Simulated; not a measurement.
The input, for the program:

```yaml
crystal:
  periodic: [false, false, false]
  atoms:
    - {symbol: B, position_ang: [0.000000, 0.000000, 0.160100]}
    - {symbol: S, position_ang: [0.000000, 0.000000, -1.655001]}
    - {symbol: H, position_ang: [0.000000, 0.000000, 1.494900]}
basis:
  gaussian: {orbitals: cc-pVDZ}
correlation: {method: sc_nevpt2, electrons: outside_noble_gas, active_space: {window: {electrons: 2, orbitals: 9}}}
output: {forces: true}
```

```sh
$ dft run in.yaml --threads 1 --pin off --events-out ev --progress --plain --max-ram 2393MiB
```

Output:

```
369 factors; integrals over basis functions are off by at most 8.5e-4 eV
mean field evaluation 1: about -11502.5376 eV, gradient 2.0e1 eV
mean field evaluation 2: about -11502.5394 eV, gradient 2.0e1 eV
mean field evaluation 4: about -11504.2754 eV, gradient 2.0e0 eV
mean field evaluation 8: about -11504.3000 eV, gradient 4.3e-4 eV
mean field -11504.29995160 eV, -422.7752253266 hartree, gradient 2.6e-6 eV, S^2 0.000000; 0 other end points of the search recorded, 0 dependent functions left out
reference -11504.29995160 eV, -422.7752253266 hartree; 11, 11 occupied and 26, 26 virtual orbitals, 369 factors
state -11504.94163123 eV, -422.7988066183 hartree
state -11504.94163123 eV, -422.7988066183 hartree; corrected -11509.76308541 eV, -422.9759917913 hartree
the calculation of the forces begins
WARN: the results are in doubt because the forces break the atoms' symmetry
Total energy: -11509.76308541 eV, -422.9759917913 hartree
Atom 0 at     0.000000     0.000000     0.160100 Å, force     0.054096    -0.139953    -2.937515 eV/Å
Atom 1 at     0.000000     0.000000    -1.655001 Å, force    -0.022924     0.059307     5.797428 eV/Å
Atom 2 at     0.000000     0.000000     1.494900 Å, force    -0.031172     0.080647    -2.859913 eV/Å
Dipole moment:    -0.007274     0.018818     0.432681 e Å
In doubt: the forces break the atoms' symmetry
```

Ran on 1 thread of Arm Neoverse V1, shared host: 5.5 s wall, 0.15 GiB peak host memory.
